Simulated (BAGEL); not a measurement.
# C2N2 (bisisocyanide) at HF/3-21G (density fitting with cc-pvqz-jkfit)

What is the vertical singlet–triplet gap of C2N2 (bisisocyanide) at HF/3-21G (density fitting with cc-pvqz-jkfit)? 

The calculation is run with BAGEL 1.2.2.

3 further runs of the same task are left out: 1 that didn't finish, 2 set aside as unsound or not needed. Runs told in other sessions of the task aren't counted.

### Step 1. Starting point

C2N2: 4 atoms, total charge 0, spin state singlet. SMILES: `[C-]#[N+][N+]#[C-]`. Geometry: relaxed at PBE0-D4/def2-TZVP.

Bond lengths: C1–N2 1.175 Å, N2–N3 1.265 Å, N3–C4 1.175 Å. Angles: C1–N2–N3 180.0°, N2–N3–C4 180.0°.

### Step 2. The energy at HF/3-21G (density fitting with cc-pvqz-jkfit)

input.json

```json
{ "bagel": [

{
  "title": "molecule",
  "basis": "3-21g",
  "df_basis": "cc-pvqz-jkfit",
  "angstrom": "true",
  "geometry": [
    { "atom": "C", "xyz": [   -0.612040,    1.680100,    0.265350 ] },
    { "atom": "N", "xyz": [   -0.214170,    0.587980,    0.092870 ] },
    { "atom": "N", "xyz": [    0.214200,   -0.587980,   -0.092860 ] },
    { "atom": "C", "xyz": [    0.612010,   -1.680110,   -0.265370 ] }
  ]
},
{
  "title": "hf",
  "charge": 0
},
{
  "title": "print",
  "file": "orbitals.molden",
  "orbitals": "true"
}

]}
```

Launch:

```sh
$ BAGEL_NUM_THREADS=1 BAGEL input.json > input.out
```

The program printed:

```text
* using 1 threads per process

  ===============================================================
  ===============================================================

  *** Geometry ***

  { "atom" : "C", "xyz" : [     -1.156588,      3.174929,      0.501439 ] },
  { "atom" : "N", "xyz" : [     -0.404723,      1.111121,      0.175499 ] },
  { "atom" : "N", "xyz" : [      0.404779,     -1.111121,     -0.175480 ] },
  { "atom" : "C", "xyz" : [      1.156531,     -3.174948,     -0.501477 ] },

  Number of auxiliary basis functions:      424

  Since a DF basis is specified, we compute 2- and 3-index integrals:
    o Being stored without compression. Storage requirement is 0.004 GB

  Number of basis functions:       36
  Number of electrons      :       26

    * METHOD: MOLECULE                             0.22

  *** RHF ***

  === Nuclear Repulsion ===
    81.8066228055

      * DIIS with orbital gradients will be used.

  === RHF iteration (3-21g) ===
      0       -183.41000920          0.01235402           0.02
      1       -183.44219495          0.00425607           0.02
      2       -183.44592421          0.00304873           0.02
      3       -183.44680347          0.00032769           0.02
      4       -183.44683669          0.00006987           0.02
      5       -183.44683778          0.00001109           0.02
      6       -183.44683781          0.00000202           0.02
      7       -183.44683781          0.00000024           0.02
      8       -183.44683781          0.00000005           0.02
      9       -183.44683781          0.00000003           0.02
     10       -183.44683781          0.00000000           0.02
    * SCF iteration converged.

    * Permanent dipole moment:
           (    0.000003,    -0.000012,    -0.000003) a.u.

    * METHOD: HF                                   0.35

    * METHOD: PRINT                                0.01

  ===============================================================
```

It took 0.85 s on 1 thread of Intel Xeon Platinum 8259CL at 2.50GHz (Skylake/Cascade Lake), shared host; peak memory 0.081 GiB.

### Step 3. The triplet, same level

input.json

```json
{ "bagel": [

{
  "title": "molecule",
  "basis": "3-21g",
  "df_basis": "cc-pvqz-jkfit",
  "angstrom": true,
  "geometry": [
    { "atom": "C", "xyz": [      -0.612040,       1.680100,       0.265350 ] },
    { "atom": "N", "xyz": [      -0.214170,       0.587980,       0.092870 ] },
    { "atom": "N", "xyz": [       0.214200,      -0.587980,      -0.092860 ] },
    { "atom": "C", "xyz": [       0.612010,      -1.680110,      -0.265370 ] }
  ]
},

{
  "title": "uhf",
  "nopen": 2
},

{
  "title": "print",
  "file": "orbitals.molden",
  "orbitals": true
}

]}
```

Launch:

```sh
$ BAGEL_NUM_THREADS=1 BAGEL input.json > input.out
```

The program printed:

```text
* using 1 threads per process

  ===============================================================
  ===============================================================

  *** Geometry ***

  { "atom" : "C", "xyz" : [     -1.156588,      3.174929,      0.501439 ] },
  { "atom" : "N", "xyz" : [     -0.404723,      1.111121,      0.175499 ] },
  { "atom" : "N", "xyz" : [      0.404779,     -1.111121,     -0.175480 ] },
  { "atom" : "C", "xyz" : [      1.156531,     -3.174948,     -0.501477 ] },

  Number of auxiliary basis functions:      424

  Since a DF basis is specified, we compute 2- and 3-index integrals:
    o Being stored without compression. Storage requirement is 0.004 GB

  Number of basis functions:       36
  Number of electrons      :       26

    * METHOD: MOLECULE                             0.23

  *** Open-shell HF ***

  === Nuclear Repulsion ===
    81.8066228055

      * DIIS with orbital gradients will be used.

  === UHF iteration (3-21g) ===
      0       -183.15752118          0.02742717           0.05
      1       -183.20139374          0.01337362           0.05
      2       -183.21015170          0.00841275           0.05
      3       -183.21313308          0.00247469           0.05
      4       -183.21516857          0.00126953           0.05
      5       -183.21639323          0.00097374           0.05
      6       -183.21729677          0.00087838           0.05
      7       -183.21857167          0.00079585           0.05
      8       -183.22156272          0.00075220           0.05
      9       -183.22151011          0.00048426           0.05
     10       -183.22200261          0.00155083           0.05
     11       -183.22228070          0.00109430           0.05
     12       -183.22240589          0.00023129           0.05
     13       -183.22243563          0.00010014           0.05
     14       -183.22243925          0.00001810           0.05
     15       -183.22244095          0.00001348           0.05
     16       -183.22244146          0.00001111           0.05
     17       -183.22244192          0.00001230           0.05
     18       -183.22244106          0.00000962           0.05
     19       -183.22244126          0.00000651           0.05
     20       -183.22244196          0.00000487           0.05
     21       -183.22244225          0.00000341           0.05
     22       -183.22244227          0.00000279           0.05
     23       -183.22244228          0.00000238           0.05
     24       -183.22244228          0.00000226           0.05
     25       -183.22244228          0.00000211           0.05
     26       -183.22244229          0.00000188           0.05
     27       -183.22244228          0.00000172           0.05
     28       -183.22244230          0.00000155           0.05
     29       -183.22244229          0.00000134           0.05
     30       -183.22244229          0.00000145           0.05
     31       -183.22244229          0.00000138           0.05
     32       -183.22244229          0.00000132           0.05
     33       -183.22244229          0.00000121           0.05
     34       -183.22244229          0.00000076           0.05
     35       -183.22244229          0.00000054           0.05
     36       -183.22244229          0.00000037           0.05
     37       -183.22244230          0.00000008           0.05
     38       -183.22244230          0.00000003           0.05
     39       -183.22244230          0.00000002           0.05
     40       -183.22244230          0.00000001           0.05
    * SCF iteration converged.

    * S^2 (UHF) is 2.0077

    * Permanent dipole moment:
           (   -0.000028,    -0.000036,    -0.000005) a.u.

    * METHOD: UHF                                  2.10

    * METHOD: PRINT                                0.01

  ===============================================================
```

It took 2.7 s on 1 thread of Intel Xeon Platinum 8259CL at 2.50GHz (Skylake/Cascade Lake), shared host; peak memory 0.081 GiB.

### Step 4. Summary of results

Level: HF/3-21G (density fitting with cc-pvqz-jkfit).

| quantity | value |
| --- | --- |
| singlet: total energy | -183.44684 Eh |
| singlet: dipole moment | 0.00 D |
| singlet: HOMO energy | -12.95 eV |
| singlet: LUMO energy | 2.87 eV |
| singlet: HOMO–LUMO gap | 15.83 eV |
| triplet: total energy | -183.22244 Eh |
| triplet: dipole moment | 0.00 D |
| triplet: ⟨S²⟩ | 2.008 |
| vertical energy of the triplet above the singlet | 6.106 eV |

**Reading.** At this shape the triplet lies 6.11 eV (141 kcal/mol) above the singlet.
